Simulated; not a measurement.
The input, for the program:

```yaml
crystal:
  periodic: [false, false, false]
  atoms:
    - {symbol: Si, position_ang: [0.000000, 0.000000, 0.000000]}
    - {symbol: Al, position_ang: [0.000000, 0.000000, 2.416200]}
basis:
  gaussian: {orbitals: aug-cc-pVDZ}
magnetization: {spin_polarized: false, initial_magnetization: 5}
hamiltonian: {xc: {name: PBE0}}
correlation: {method: bccd, electrons: outside_noble_gas}
```

```sh
$ dft run in.yaml --threads 1 --pin off --events-out ev --progress --plain --max-ram 2393MiB
```

Output:

```
553 factors; integrals over basis functions are off by at most 5.3e-4 eV
mean field evaluation 1: about -14461.3045 eV, gradient 5.7e0 eV
mean field evaluation 2: about -14461.3045 eV, gradient 5.7e0 eV
mean field evaluation 4: about -14461.5922 eV, gradient 1.5e0 eV
mean field evaluation 8: about -14461.6186 eV, gradient 2.5e-2 eV
mean field evaluation 16: about -14461.6186 eV, gradient 5.3e-6 eV
mean field evaluation 32: about -14461.6186 eV, gradient 5.3e-6 eV
mean field -14461.61862299 eV, -531.4546819576 hartree, gradient 5.3e-6 eV, S^2 8.750000; 2 other end points of the search recorded, 0 dependent functions left out
10 core orbitals not correlated: weight in the atoms' cores, before any rotation towards them, 1.000 or more for the frozen orbitals, at most 0.000 for the correlated occupied ones
reference -14440.64126488 eV, -530.6837782662 hartree; 6, 1 occupied and 38, 43 virtual orbitals, 553 factors
second order -2.11925347 eV of doubles, -0.09762229 eV of singles
cycle   1  -2.57331671 eV  change   -3.6e-1 eV  update   5.4e-2
cycle   2  -2.67884175 eV  change   -1.1e-1 eV  update   1.8e-2
cycle   3  -2.69014032 eV  change   -1.1e-2 eV  update   6.4e-3
cycle   4  -2.69258322 eV  change   -2.4e-3 eV  update   3.3e-3
cycle   5  -2.69312730 eV  change   -5.4e-4 eV  update   1.6e-3
cycle   6  -2.69318900 eV  change   -6.2e-5 eV  update   7.8e-4
cycle   7  -2.69339942 eV  change   -2.1e-4 eV  update   3.7e-4
cycle   8  -2.69341878 eV  change   -1.9e-5 eV  update   1.4e-4
cycle   9  -2.69339589 eV  change    2.3e-5 eV  update   4.3e-5
cycle  10  -2.69340780 eV  change   -1.2e-5 eV  update   1.5e-5
cycle  11  -2.69340842 eV  change   -6.2e-7 eV  update   5.5e-6
Total energy: -14443.33467331 eV, -530.7827592001 hartree
```

Ran on 1 thread of Arm Neoverse N1, shared host: 6 s wall, 0.15 GiB peak host memory.
